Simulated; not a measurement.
The gradient vanishes at this geometry of BH3.

```xyz
4

B      0.2712    -0.1968    -0.3693
H     -0.8942    -0.2614     0.1586
H     -0.0764    -0.4196     0.8432
H      0.6993     0.8779    -0.6324
```
Charge 0, spin multiplicity 3.

**Question.** Is this stationary point a minimum or a saddle point for PBE0/def2-TZVP, unrestricted? Give the evidence from the Hessian.

**Answer.** Minimum. Vibrational wavenumbers (cm⁻¹): 847, 890, 1274, 2066, 2178, 2716. At this level the state lies 339.3 kJ/mol above the end found at multiplicity 1. At this point <S²> = 2.00.
